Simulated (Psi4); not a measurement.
# TPSSh/def2-SVPD run of NSF3 (thiazyl trifluoride)

Aim: the vertical singlet–triplet gap of NSF3 (thiazyl trifluoride) at TPSSh/def2-SVPD, from 2 runs. 

Program for the calculation: Psi4 1.11.

4 further runs of the same task are left out: 3 that didn't finish, 1 set aside as unsound or not needed. Runs told in other sessions of the task aren't counted.

## (1) The structure to begin with

The species is NSF3 (5 atoms), meant as a singlet with charge 0. SMILES: `N#S(F)(F)F`. Geometry: relaxed at PBE0-D4/def2-TZVP.

Bond lengths: N1–S2 1.409 Å, S2–F3 1.555 Å, S2–F4 1.555 Å, S2–F5 1.555 Å. Angles: N1–S2–F3 122.6°, N1–S2–F4 122.6°, N1–S2–F5 122.6°, F3–S2–F4 93.7°, F3–S2–F5 93.7°, F4–S2–F5 93.7°.

## (2) A single-point energy at TPSSh/def2-SVPD

Contents of job.inp:

```
memory 2.2 GB

molecule m {
  0 1
  N
  S 1 1.408711
  F 2 1.554868 1 122.58122
  F 2 1.554869 1 122.58005 3 119.99966
  F 2 1.554866 1 122.582 4 119.99983
  symmetry c1
  no_reorient
  no_com
}

set {
  basis                def2-SVPD
  reference            rks
  puream               true
  e_convergence        1e-09
  d_convergence        1e-08
  scf_type             pk
  dft_radial_points    99
  dft_spherical_points 590
}

E, wfn = energy("tpssh", return_wfn=True)
```

Run with:

```
$ psi4 -n 1 job.inp job.out
```

job.out:

```text
[...]
  Running in c1 symmetry.
[...]
  Nuclear repulsion =  284.226755891648281
[...]
  Multiplicity = 1
[...]
  Nalpha       = 25
  Nbeta        = 25
[...]
    Number of basis functions: 116
[...]
   @RKS iter   1:  -751.58709023650090    7.81949e-01   8.04030e-03 DIIS/ADIIS
[...]
   @RKS iter  12:  -751.95147627327162   -4.54747e-12   1.94306e-09 DIIS
[...]
    Orbital Energies [Eh]
    ---------------------
    Doubly Occupied:
       1A    -89.027194     2A    -24.710570     3A    -24.710495
       4A    -24.710491     5A    -14.298350     6A     -8.156229
       7A     -6.111410     8A     -6.111410     9A     -6.110312
      10A     -1.339249    11A     -1.248821    12A     -1.248819
      13A     -0.955993    14A     -0.726692    15A     -0.629983
      16A     -0.629982    17A     -0.543177    18A     -0.522851
      19A     -0.522850    20A     -0.476398    21A     -0.476395
      22A     -0.460321    23A     -0.391148    24A     -0.332040
      25A     -0.332040
[...]
  @RKS Final Energy:  -751.95147627327162
   => Energetics <=
    Nuclear Repulsion Energy =            284.2267558916482812
    One-Electron Energy =               -1603.3363951343872031
    Two-Electron Energy =                 624.9832009238746195
    DFT Exchange-Correlation Energy =     -57.8250379544073496
    Empirical Dispersion Energy =           0.0000000000000000
    VV10 Nonlocal Energy =                  0.0000000000000000
    Total Energy =                       -751.9514762732716235
[...]
 Multipole Moments:
 ------------------------------------------------------------------------------------
     Multipole            Electronic (a.u.)      Nuclear  (a.u.)        Total (a.u.)
 ------------------------------------------------------------------------------------
 L = 1.  Multiply by 2.5417464519 to convert [e a0] to [Debye]
 Dipole X            :          0.0000258           -0.0000156            0.0000102
 Dipole Y            :         -0.0000028           -0.0000025           -0.0000053
 Dipole Z            :          2.3382582           -1.6024420            0.7358162
 Magnitude           :                                                    0.7358162
[...]
```

Run time: 56 s. Hardware: 1 thread of Intel Xeon Platinum 8488C (Sapphire Rapids), shared host; peak memory 0.74 GiB.

## (3) The triplet, same level

Contents of job.in:

```
memory 2200 mb

molecule system {
  0 3
  N
  S 1 1.408711
  F 2 1.554868 1 122.58122
  F 2 1.554869 1 122.58005 3 119.99966
  F 2 1.554866 1 122.582 4 119.99983
  symmetry c1
}

set {
  reference            uks
  puream               true
  e_convergence        1e-09
  d_convergence        1e-08
  scf_type             pk
  dft_radial_points    99
  dft_spherical_points 590
  maxiter              100
}

e, wfn = energy("tpssh/def2-SVPD", return_wfn=True)
oeprop(wfn, "WIBERG_LOWDIN_INDICES", "MAYER_INDICES", "LOWDIN_CHARGES", title="TPSSH")
```

Run with:

```
$ psi4 job.in job.out -n 1
```

job.out:

```text
[...]
  Running in c1 symmetry.
[...]
  Nuclear repulsion =  284.226755891648224
[...]
  Multiplicity = 3
[...]
  Nalpha       = 26
  Nbeta        = 24
[...]
    Number of basis functions: 116
[...]
   @UKS iter   1:  -751.54445966658886    8.24580e-01   5.99512e-03 DIIS/ADIIS
[...]
   @UKS iter  36:  -751.73629637756210    1.70530e-12   2.44716e-09 DIIS
[...]
   @S^2 Observed:                2.003795715E+00
[...]
    Orbital Energies [Eh]
    ---------------------
    Alpha Occupied:
       1A    -88.998660     2A    -24.694393     3A    -24.694297
       4A    -24.675385     5A    -14.352699     6A     -8.137650
       7A     -6.093192     8A     -6.092002     9A     -6.089858
      10A     -1.326233    11A     -1.240929    12A     -1.229382
      13A     -1.027683    14A     -0.727784    15A     -0.634967
      16A     -0.622001    17A     -0.542812    18A     -0.511679
      19A     -0.509742    20A     -0.475177    21A     -0.461685
      22A     -0.448639    23A     -0.444436    24A     -0.417128
      25A     -0.376580    26A     -0.124207
    Alpha Virtual:
[...]
  @UKS Final Energy:  -751.73629637756210
   => Energetics <=
    Nuclear Repulsion Energy =            284.2267558916482244
    One-Electron Energy =               -1603.4694357136165763
    Two-Electron Energy =                 625.3808511115151987
    DFT Exchange-Correlation Energy =     -57.8744676671089877
    Empirical Dispersion Energy =           0.0000000000000000
    VV10 Nonlocal Energy =                  0.0000000000000000
    Total Energy =                       -751.7362963775620983
  UHF NO Occupations:
  HONO-2 :   24  A 1.9993293
  HONO-1 :   25  A 1.0000000
[...]
 Multipole Moments:
 ------------------------------------------------------------------------------------
     Multipole            Electronic (a.u.)      Nuclear  (a.u.)        Total (a.u.)
 ------------------------------------------------------------------------------------
 L = 1.  Multiply by 2.5417464519 to convert [e a0] to [Debye]
 Dipole X            :          0.0429089           -0.0000156            0.0428934
 Dipole Y            :         -0.0249798           -0.0000025           -0.0249823
 Dipole Z            :          1.6058983           -1.6024420            0.0034562
 Magnitude           :                                                    0.0497584
[...]
```

Wall time 3.6 min (1 thread of Intel Xeon Platinum 8488C (Sapphire Rapids), shared host); peak memory 0.73 GiB.

## (4) What came out

Level: TPSSh/def2-SVPD.

| quantity | value |
| --- | --- |
| singlet: total energy | -751.95148 Eh |
| singlet: dipole moment | 1.87 D |
| singlet: HOMO energy | -9.04 eV |
| singlet: LUMO energy | -1.97 eV |
| singlet: HOMO–LUMO gap | 7.07 eV |
| triplet: total energy | -751.73630 Eh |
| triplet: dipole moment | 0.13 D |
| triplet: HOMO energy (highest over α and β) | -3.38 eV |
| triplet: ⟨S²⟩ | 2.004 |
| vertical energy of the triplet above the singlet | 5.855 eV |

At this shape the triplet lies 5.86 eV (135 kcal/mol) above the singlet.
